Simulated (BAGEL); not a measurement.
# C4H10O (diethyl ether) at HF/STO-3G (density fitting with cc-pvqz-jkfit)

What is the vertical singlet–triplet gap of C4H10O (diethyl ether) at HF/STO-3G (density fitting with cc-pvqz-jkfit)? 

The calculation is run with BAGEL 1.2.2.

**1. The molecule**

C4H10O has 15 atoms, charge 0, and is taken as a singlet. As SMILES, `CCOCC`. The shape is that of a PBE0-D4/def2-TZVP optimisation. This is one conformer, not always the lowest.

Bond lengths: C1–C2 1.508 Å, C2–O3 1.406 Å, O3–C4 1.407 Å, C4–C5 1.516 Å, C1–H6 1.092 Å, C1–H7 1.092 Å, C1–H8 1.092 Å, C2–H9 1.099 Å, C2–H10 1.102 Å, C4–H11 1.093 Å, C4–H12 1.101 Å, C5–H13 1.092 Å, C5–H14 1.092 Å, C5–H15 1.093 Å. Some angles: C1–C2–O3 108.5°, C2–O3–C4 114.3°, O3–C4–C5 113.9°, C1–C2–H9 110.0°, C1–C2–H10 110.6°, O3–C2–H9 111.0°, O3–C2–H10 109.7°, C2–C1–H6 110.5°, C2–C1–H7 110.4°, C2–C1–H8 110.6°.

**2. The energy at HF/STO-3G (density fitting with cc-pvqz-jkfit)**

hf.json

```json
{ "bagel" : [

{
  "title" : "molecule",
  "basis" : "sto-3g",
  "df_basis" : "cc-pvqz-jkfit",
  "angstrom" : "true",
  "geometry" : [
    { "atom" : "C", "xyz" : [   -0.138800,    1.562550,   -1.750770 ] },
    { "atom" : "C", "xyz" : [    0.267960,    0.399650,   -0.881740 ] },
    { "atom" : "O", "xyz" : [   -0.808330,    0.075600,   -0.037010 ] },
    { "atom" : "C", "xyz" : [   -0.608370,   -1.083290,    0.735730 ] },
    { "atom" : "C", "xyz" : [    0.365120,   -0.895980,    1.883030 ] },
    { "atom" : "H", "xyz" : [   -0.391630,    2.428630,   -1.136030 ] },
    { "atom" : "H", "xyz" : [    0.677430,    1.841280,   -2.420910 ] },
    { "atom" : "H", "xyz" : [   -1.011590,    1.304830,   -2.353660 ] },
    { "atom" : "H", "xyz" : [    1.161450,    0.661080,   -0.297260 ] },
    { "atom" : "H", "xyz" : [    0.529590,   -0.473200,   -1.501080 ] },
    { "atom" : "H", "xyz" : [   -1.594220,   -1.348250,    1.126210 ] },
    { "atom" : "H", "xyz" : [   -0.277960,   -1.910550,    0.088510 ] },
    { "atom" : "H", "xyz" : [    0.049820,   -0.065040,    2.517850 ] },
    { "atom" : "H", "xyz" : [    1.379780,   -0.696000,    1.532760 ] },
    { "atom" : "H", "xyz" : [    0.399770,   -1.801300,    2.494370 ] }
  ]
},
{ "title" : "hf" },
{ "title" : "print", "file" : "orbitals.molden", "orbitals" : "true" }

]}
```

The run is started by

```
$ BAGEL_NUM_THREADS=1 BAGEL hf.json > hf.out
```

The log of the run:

```text
* using 1 threads per process

  ===============================================================
  ===============================================================

  *** Geometry ***

  { "atom" : "C", "xyz" : [     -0.262294,      2.952792,     -3.308476 ] },
  { "atom" : "C", "xyz" : [      0.506371,      0.755229,     -1.666247 ] },
  { "atom" : "O", "xyz" : [     -1.527522,      0.142863,     -0.069939 ] },
  { "atom" : "C", "xyz" : [     -1.149653,     -2.047121,      1.390328 ] },
  { "atom" : "C", "xyz" : [      0.689977,     -1.693157,      3.558411 ] },
  { "atom" : "H", "xyz" : [     -0.740073,      4.589446,     -2.146786 ] },
  { "atom" : "H", "xyz" : [      1.280157,      3.479515,     -4.574857 ] },
  { "atom" : "H", "xyz" : [     -1.911628,      2.465771,     -4.447773 ] },
  { "atom" : "H", "xyz" : [      2.194822,      1.249260,     -0.561740 ] },
  { "atom" : "H", "xyz" : [      1.000780,     -0.894218,     -2.836630 ] },
  { "atom" : "H", "xyz" : [     -3.012639,     -2.547823,      2.128228 ] },
  { "atom" : "H", "xyz" : [     -0.525268,     -3.610416,      0.167260 ] },
  { "atom" : "H", "xyz" : [      0.094146,     -0.122908,      4.758047 ] },
  { "atom" : "H", "xyz" : [      2.607406,     -1.315249,      2.896497 ] },
  { "atom" : "H", "xyz" : [      0.755456,     -3.403964,      4.713676 ] },

  Number of auxiliary basis functions:     1040

  Since a DF basis is specified, we compute 2- and 3-index integrals:
    o Being stored without compression. Storage requirement is 0.010 GB

  Number of basis functions:       35
  Number of electrons      :       42

    * METHOD: MOLECULE                             3.01

  *** RHF ***

  === Nuclear Repulsion ===
   192.4819320465

      * DIIS with orbital gradients will be used.

  === RHF iteration (sto-3g) ===
      0       -229.22614786          0.01294515           0.16
      1       -229.28983081          0.00352505           0.15
      2       -229.29454163          0.00077416           0.15
      3       -229.29490073          0.00005815           0.15
      4       -229.29490341          0.00001454           0.15
      5       -229.29490358          0.00000231           0.15
      6       -229.29490359          0.00000074           0.15
      7       -229.29490359          0.00000013           0.15
      8       -229.29490359          0.00000002           0.15
      9       -229.29490359          0.00000001           0.15
    * SCF iteration converged.

    * Permanent dipole moment:
           (   -0.406703,     0.232814,     0.013223) a.u.

    * METHOD: HF                                   1.86

    * METHOD: PRINT                                0.01

  ===============================================================
```

Run time: 5.4 s. Hardware: 1 thread of AMD EPYC, shared host; peak memory 0.11 GiB.

**3. The triplet at the same level**

hf.json

```json
{ "bagel": [

{
  "title": "molecule",
  "basis": "sto-3g",
  "df_basis": "cc-pvqz-jkfit",
  "angstrom": true,
  "geometry": [
    { "atom": "C", "xyz": [   -0.138800,    1.562550,   -1.750770 ] },
    { "atom": "C", "xyz": [    0.267960,    0.399650,   -0.881740 ] },
    { "atom": "O", "xyz": [   -0.808330,    0.075600,   -0.037010 ] },
    { "atom": "C", "xyz": [   -0.608370,   -1.083290,    0.735730 ] },
    { "atom": "C", "xyz": [    0.365120,   -0.895980,    1.883030 ] },
    { "atom": "H", "xyz": [   -0.391630,    2.428630,   -1.136030 ] },
    { "atom": "H", "xyz": [    0.677430,    1.841280,   -2.420910 ] },
    { "atom": "H", "xyz": [   -1.011590,    1.304830,   -2.353660 ] },
    { "atom": "H", "xyz": [    1.161450,    0.661080,   -0.297260 ] },
    { "atom": "H", "xyz": [    0.529590,   -0.473200,   -1.501080 ] },
    { "atom": "H", "xyz": [   -1.594220,   -1.348250,    1.126210 ] },
    { "atom": "H", "xyz": [   -0.277960,   -1.910550,    0.088510 ] },
    { "atom": "H", "xyz": [    0.049820,   -0.065040,    2.517850 ] },
    { "atom": "H", "xyz": [    1.379780,   -0.696000,    1.532760 ] },
    { "atom": "H", "xyz": [    0.399770,   -1.801300,    2.494370 ] }
  ]
},
{
  "title": "uhf",
  "nopen": 2
},
{
  "title": "print",
  "file": "orbitals.molden",
  "orbitals": true
}

]}
```

The run is started by

```
$ BAGEL_NUM_THREADS=1 BAGEL hf.json > hf.out
```

The log of the run:

```text
* using 1 threads per process

  ===============================================================
  ===============================================================

  *** Geometry ***

  { "atom" : "C", "xyz" : [     -0.262294,      2.952792,     -3.308476 ] },
  { "atom" : "C", "xyz" : [      0.506371,      0.755229,     -1.666247 ] },
  { "atom" : "O", "xyz" : [     -1.527522,      0.142863,     -0.069939 ] },
  { "atom" : "C", "xyz" : [     -1.149653,     -2.047121,      1.390328 ] },
  { "atom" : "C", "xyz" : [      0.689977,     -1.693157,      3.558411 ] },
  { "atom" : "H", "xyz" : [     -0.740073,      4.589446,     -2.146786 ] },
  { "atom" : "H", "xyz" : [      1.280157,      3.479515,     -4.574857 ] },
  { "atom" : "H", "xyz" : [     -1.911628,      2.465771,     -4.447773 ] },
  { "atom" : "H", "xyz" : [      2.194822,      1.249260,     -0.561740 ] },
  { "atom" : "H", "xyz" : [      1.000780,     -0.894218,     -2.836630 ] },
  { "atom" : "H", "xyz" : [     -3.012639,     -2.547823,      2.128228 ] },
  { "atom" : "H", "xyz" : [     -0.525268,     -3.610416,      0.167260 ] },
  { "atom" : "H", "xyz" : [      0.094146,     -0.122908,      4.758047 ] },
  { "atom" : "H", "xyz" : [      2.607406,     -1.315249,      2.896497 ] },
  { "atom" : "H", "xyz" : [      0.755456,     -3.403964,      4.713676 ] },

  Number of auxiliary basis functions:     1040

  Since a DF basis is specified, we compute 2- and 3-index integrals:
    o Being stored without compression. Storage requirement is 0.010 GB

  Number of basis functions:       35
  Number of electrons      :       42

    * METHOD: MOLECULE                             2.97

  *** Open-shell HF ***

  === Nuclear Repulsion ===
   192.4819320465

      * DIIS with orbital gradients will be used.

  === UHF iteration (sto-3g) ===
      0       -228.79776818          0.02258744           0.32
      1       -228.90530156          0.00927799           0.32
      2       -228.92858637          0.00407223           0.31
      3       -228.93431065          0.00166045           0.31
      4       -228.93574599          0.00034327           0.35
      5       -228.93587861          0.00020476           0.37
      6       -228.93594184          0.00014315           0.35
      7       -228.93596607          0.00008719           0.33
      8       -228.93597269          0.00004860           0.34
      9       -228.93597913          0.00001500           0.31
     10       -228.93598040          0.00000581           0.33
     11       -228.93598078          0.00000341           0.33
     12       -228.93598092          0.00000161           0.33
     13       -228.93598093          0.00000093           0.40
     14       -228.93598093          0.00000071           0.32
     15       -228.93598093          0.00000061           0.34
     16       -228.93598094          0.00000052           0.33
     17       -228.93598094          0.00000041           0.47
     18       -228.93598094          0.00000025           0.35
     19       -228.93598094          0.00000012           0.35
     20       -228.93598094          0.00000003           0.35
     21       -228.93598094          0.00000001           0.35
     22       -228.93598094          0.00000001           0.35
    * SCF iteration converged.

    * S^2 (UHF) is 2.0099

    * Permanent dipole moment:
           (   -0.026131,     0.002056,     0.034921) a.u.

    * METHOD: UHF                                  8.29

    * METHOD: PRINT                                0.01

  ===============================================================
```

It took 12 s on 1 thread of AMD EPYC, shared host; peak memory 0.11 GiB.

**4. Summary of results**

Level: HF/STO-3G (density fitting with cc-pvqz-jkfit).

| quantity | value |
| --- | --- |
| singlet: total energy | -229.29490 Eh |
| singlet: dipole moment | 1.19 D |
| singlet: HOMO energy | -8.77 eV |
| singlet: LUMO energy | 14.79 eV |
| singlet: HOMO–LUMO gap | 23.57 eV |
| triplet: total energy | -228.93598 Eh |
| triplet: dipole moment | 0.11 D |
| triplet: ⟨S²⟩ | 2.010 |
| vertical energy of the triplet above the singlet | 9.767 eV |

At this shape the triplet lies 9.77 eV (942 kJ/mol) above the singlet. In a minimal basis such a difference can be off by several eV, whatever the method.
